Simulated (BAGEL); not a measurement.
# doublet [BNH4]+ at 5 levels

Aim: a comparison of 5 runs (UHF/3-21G, ROHF/6-31G*, UHF/6-31G*, ROHF/def2-TZVPP, UHF/def2-TZVPP) of doublet [BNH4]+. 

Program for the calculation: BAGEL 1.2.2.

13 further runs of the same task are left out: 13 set aside as unsound or not needed.

**1. The structure to begin with**

[BNH4]+ has 6 atoms, charge +1, and is taken as a doublet. As SMILES of the parent species, `BN`. Geometry: relaxed at PBE0-D4/def2-TZVP. That shape belongs to the parent species and isn't relaxed for this state.

Bond lengths: B1–N2 1.385 Å, B1–H3 1.197 Å, B1–H4 1.197 Å, N2–H5 1.006 Å, N2–H6 1.006 Å. Angles: B1–N2–H5 123.2°, B1–N2–H6 123.2°, N2–B1–H3 119.0°, N2–B1–H4 119.0°, H5–N2–H6 113.5°, H3–B1–H4 122.0°.

**2. A single-point energy at UHF/3-21G (density fitting with qzvpp-jkfit) (run 1)**

Input file hf.json:

```json
{ "bagel" : [

{
  "title" : "molecule",
  "basis" : "3-21g",
  "df_basis" : "qzvpp-jkfit",
  "angstrom" : true,
  "geometry" : [
    { "atom" : "B", "xyz" : [      -0.128200,      -0.679600,      -0.025600 ] },
    { "atom" : "N", "xyz" : [       0.146100,       0.677400,       0.010800 ] },
    { "atom" : "H", "xyz" : [       0.225800,      -1.368000,       0.887500 ] },
    { "atom" : "H", "xyz" : [      -0.712000,      -1.128700,      -0.969200 ] },
    { "atom" : "H", "xyz" : [      -0.121600,       1.313700,      -0.720800 ] },
    { "atom" : "H", "xyz" : [       0.632000,       1.121400,       0.771300 ] }
  ]
},

{
  "title" : "uhf",
  "charge" : 1,
  "nopen" : 1
},

{
  "title" : "print",
  "file" : "orbitals.molden",
  "orbitals" : true
}

]}
```

Launch:

```bash
BAGEL_NUM_THREADS=1 BAGEL hf.json > hf.out
```

The log of the run:

```text
* using 1 threads per process

  ===============================================================
  ===============================================================

  *** Geometry ***

  { "atom" : "B", "xyz" : [     -0.242263,     -1.284258,     -0.048377 ] },
  { "atom" : "N", "xyz" : [      0.276089,      1.280100,      0.020409 ] },
  { "atom" : "H", "xyz" : [      0.426700,     -2.585145,      1.677132 ] },
  { "atom" : "H", "xyz" : [     -1.345485,     -2.132934,     -1.831523 ] },
  { "atom" : "H", "xyz" : [     -0.229791,      2.482533,     -1.362115 ] },
  { "atom" : "H", "xyz" : [      1.194307,      2.119139,      1.457546 ] },

  Number of auxiliary basis functions:      224

  Since a DF basis is specified, we compute 2- and 3-index integrals:
    o Being stored without compression. Storage requirement is 0.001 GB

  Number of basis functions:       26
  Number of electrons      :       16

    * METHOD: MOLECULE                             0.03

  *** Open-shell HF ***

  === Nuclear Repulsion ===
    32.3160930479

      * DIIS with orbital gradients will be used.

  === UHF iteration (3-21g) ===
      0        -80.52950165          0.07770532           0.00
      1        -80.59798528          0.04538935           0.00
      2        -80.61424689          0.02871362           0.00
[... 15 lines of this table left out ...]
     18        -80.62388512          0.00000001           0.00
    * SCF iteration converged.

    * S^2 (UHF) is 0.7769

    * Permanent dipole moment:
           (    0.118387,     0.585736,     0.015536) a.u.

    * METHOD: UHF                                  0.10

    * METHOD: PRINT                                0.00

  ===============================================================
```

It took 0.26 s on 1 thread of Arm Neoverse V1, shared host.

**3. The energy at ROHF/6-31G(d) (density fitting with qzvpp-jkfit, spherical functions) (run 2)**

Input file input.json:

```json
{ "bagel" : [

{
  "title" : "molecule",
  "basis" : "6-31gs.json",
  "df_basis" : "qzvpp-jkfit",
  "angstrom" : true,
  "geometry" : [
    { "atom" : "B", "xyz" : [   -0.128200,   -0.679600,   -0.025600 ] },
    { "atom" : "N", "xyz" : [    0.146100,    0.677400,    0.010800 ] },
    { "atom" : "H", "xyz" : [    0.225800,   -1.368000,    0.887500 ] },
    { "atom" : "H", "xyz" : [   -0.712000,   -1.128700,   -0.969200 ] },
    { "atom" : "H", "xyz" : [   -0.121600,    1.313700,   -0.720800 ] },
    { "atom" : "H", "xyz" : [    0.632000,    1.121400,    0.771300 ] }
  ]
},
{ "title" : "rohf", "charge" : 1, "nopen" : 1 },
{ "title" : "print", "file" : "orbitals.molden", "orbitals" : true }

]}
```

The basis set 6-31G* is read from a file made from the Basis Set Exchange's data (not shown).

Launch:

```bash
BAGEL_NUM_THREADS=1 BAGEL input.json > input.out
```

The log of the run:

```text
* using 1 threads per process

  ===============================================================
  ===============================================================

  *** Geometry ***

  { "atom" : "B", "xyz" : [     -0.242263,     -1.284258,     -0.048377 ] },
  { "atom" : "N", "xyz" : [      0.276089,      1.280100,      0.020409 ] },
  { "atom" : "H", "xyz" : [      0.426700,     -2.585145,      1.677132 ] },
  { "atom" : "H", "xyz" : [     -1.345485,     -2.132934,     -1.831523 ] },
  { "atom" : "H", "xyz" : [     -0.229791,      2.482533,     -1.362115 ] },
  { "atom" : "H", "xyz" : [      1.194307,      2.119139,      1.457546 ] },

  Number of auxiliary basis functions:      224

  Since a DF basis is specified, we compute 2- and 3-index integrals:
    o Being stored without compression. Storage requirement is 0.002 GB

  Number of basis functions:       36
  Number of electrons      :       16

    * METHOD: MOLECULE                             0.04

  *** Open-shell HF ***

  === Nuclear Repulsion ===
    32.3160930479

      * DIIS with orbital gradients will be used.

  === ROHF iteration (6-31gs.json) ===
      0        -80.93081169          0.07181574           0.00
      1        -81.01865149          0.04351596           0.01
      2        -81.04380371          0.02709252           0.01
[... 47 lines of this table left out ...]
     50        -81.06046643          0.00000001           0.01
    * SCF iteration converged.

    * S^2 (ROHF) is 0.7500

    * Permanent dipole moment:
           (    0.137141,     0.701085,     0.010040) a.u.

    * METHOD: ROHF                                 0.30

    * METHOD: PRINT                                0.00

  ===============================================================
```

Wall time 0.46 s (1 thread of Arm Neoverse V1, shared host).

Runs 3 to 4 aren't shown in full; the table further down has their settings and results.

**4. The energy at UHF/def2-TZVPP (density fitting with qzvpp-jkfit) (run 5)**

Input file input.json:

```json
{ "bagel" : [

{
  "title" : "molecule",
  "basis" : "tzvpp",
  "df_basis" : "qzvpp-jkfit",
  "angstrom" : "true",
  "geometry" : [
    { "atom" : "B", "xyz" : [      -0.128200,      -0.679600,      -0.025600 ] },
    { "atom" : "N", "xyz" : [       0.146100,       0.677400,       0.010800 ] },
    { "atom" : "H", "xyz" : [       0.225800,      -1.368000,       0.887500 ] },
    { "atom" : "H", "xyz" : [      -0.712000,      -1.128700,      -0.969200 ] },
    { "atom" : "H", "xyz" : [      -0.121600,       1.313700,      -0.720800 ] },
    { "atom" : "H", "xyz" : [       0.632000,       1.121400,       0.771300 ] }
  ]
},

{ "title" : "uhf", "charge" : 1, "nopen" : 1 },

{ "title" : "print", "file" : "orbitals.molden", "orbitals" : "true" }

]}
```

Launch:

```bash
BAGEL_NUM_THREADS=1 BAGEL input.json > input.out
```

The log of the run:

```text
* using 1 threads per process

  ===============================================================
  ===============================================================

  *** Geometry ***

  { "atom" : "B", "xyz" : [     -0.242263,     -1.284258,     -0.048377 ] },
  { "atom" : "N", "xyz" : [      0.276089,      1.280100,      0.020409 ] },
  { "atom" : "H", "xyz" : [      0.426700,     -2.585145,      1.677132 ] },
  { "atom" : "H", "xyz" : [     -1.345485,     -2.132934,     -1.831523 ] },
  { "atom" : "H", "xyz" : [     -0.229791,      2.482533,     -1.362115 ] },
  { "atom" : "H", "xyz" : [      1.194307,      2.119139,      1.457546 ] },

  Number of auxiliary basis functions:      224

  Since a DF basis is specified, we compute 2- and 3-index integrals:
    o Being stored without compression. Storage requirement is 0.025 GB

  Number of basis functions:      118
  Number of electrons      :       16

    * METHOD: MOLECULE                             0.09

  *** Open-shell HF ***

  === Nuclear Repulsion ===
    32.3160930479

      * DIIS with orbital gradients will be used.

  === UHF iteration (tzvpp) ===
      0        -80.94899856          0.04082058           0.03
      1        -81.05563539          0.02688259           0.04
      2        -81.08898819          0.01715790           0.04
[... 16 lines of this table left out ...]
     19        -81.11149113          0.00000001           0.04
    * SCF iteration converged.

    * S^2 (UHF) is 0.7813

    * Permanent dipole moment:
           (    0.144247,     0.713886,     0.018948) a.u.

    * METHOD: UHF                                  0.86

    * METHOD: PRINT                                0.04

  ===============================================================
```

Run time: 1.1 s. Hardware: 1 thread of Arm Neoverse V1, shared host.

**5. Overview of the runs**

| run | level | energy (Eh) | ⟨S²⟩ | wall time |
| --- | --- | --- | --- | --- |
| 1 | UHF/3-21G (density fitting with qzvpp-jkfit) | -80.623885 | 0.777 | 0.26 s |
| 2 | ROHF/6-31G* (density fitting with qzvpp-jkfit, spherical functions) | -81.060466 | 0.750 | 0.46 s |
| 3 | UHF/6-31G* (density fitting with qzvpp-jkfit, spherical functions) | -81.069349 | 0.778 | 0.32 s |
| 4 | ROHF/def2-TZVPP (density fitting with qzvpp-jkfit) | -81.101893 | 0.750 | 1.7 s |
| 5 | UHF/def2-TZVPP (density fitting with qzvpp-jkfit) | -81.111491 | 0.781 | 1.1 s |

**6. Outcome**

| quantity | value |
| --- | --- |
| run 5: total energy | -81.11149 Eh |
| run 5: ⟨S²⟩ | 0.781 |

In words: Over the runs the total energy spans 13.268 eV. All runs together took 3.9 s, the longest 1.7 s.
